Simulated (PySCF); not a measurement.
Computed NMR parameters against published values

Geometry:
```csv
atom,x (Å),y (Å),z (Å)
C1,-0.647,-1.321,-0.023
C2,-0.063,0.086,-0.178
C3,-1.144,1.123,-0.430
C4,0.730,0.442,1.078
N5,1.980,-0.092,1.134
O6,0.273,1.120,1.974
H7,-1.321,-1.360,0.847
H8,-1.226,-1.602,-0.915
H9,0.138,-2.078,0.126
H10,0.640,0.077,-1.032
H11,-1.724,0.871,-1.331
H12,-0.716,2.127,-0.561
H13,-1.827,1.171,0.430
H14,2.536,0.070,1.964
H15,2.370,-0.635,0.379
```

Measured values that the calculation should reproduce: δ ¹³C C2 34.9; C1/C3 19.5; δ ¹H H10 2.44; H7/H8/H9/H11/H12/H13 1.18 ppm (measured; solution, not stated per compound (mostly CDCl3 or CCl4); Pretsch, Buehlmann, Badertscher, Structure Determination of Organic Compounds, 4th ed. (2009)).

PySCF calculation with geometry from PBE0-D3(BJ)/def2-SVP and σ from GIAO-PBE0/pcSseg-1; no solvent model, relativity neglected, one conformer, averaged over atoms made equivalent by symmetry, fast rotation or ring inversion.

Problem. What does the calculation give, and how does it compare?

Solution. 
Reference values: measured (solution, not stated per compound (mostly CDCl3 or CCl4); Pretsch, Buehlmann, Badertscher, Structure Determination of Organic Compounds, 4th ed. (2009)).
| atoms | quantity | reference | computed | computed, scaled |
| --- | --- | --- | --- | --- |
| C2 | δ ¹³C | 34.9 | 36.0 | 34.2 |
| C1/C3 | δ ¹³C | 19.5 | 21.3 | 20.0 |
| H10 | δ ¹H | 2.44 | 1.78 | 1.90 |
| H7/H8/H9/H11/H12/H13 | δ ¹H | 1.18 | 1.08 | 1.24 |

Computed shifts are σ(ref) − σ with the named reference compound (TMS for H and C) calculated as an isolated molecule at the same level. The measured values may be among those fitted. Scaled to experiment by linear calibration (H and C: mostly CDCl3 data, vs TMS): ¹³C (scatter 2.0 ppm rms, 2.2 ppm with the 3 outliers that the fit left out); ¹H (scatter 0.21 ppm rms). Occasional misses reach two or three times the rms, and more in compound classes unlike the fitted ones. H not on carbon is unscaled (vs computed TMS).

Problem. How far are the unscaled ¹³C shifts from the references?

Solution. Mean signed difference +1.45 ppm, mean absolute 1.45 ppm over 2 comparisons; the largest is +1.8 ppm at C1/C3 (methyl carbon).

Problem. How far are the unscaled ¹H shifts from the references?

Solution. Mean signed difference -0.38 ppm, mean absolute 0.38 ppm over 2 comparisons; the largest is -0.66 ppm at H10 (hydrogen on an sp3 CH α to a carbonyl).

The PBE0/pcSseg-1 NMR shielding run behind this (15 atoms in its input) needed 15 s (wall time) on one thread of Intel Xeon at 2.3 GHz. The host was shared with other jobs, which can slow a run.
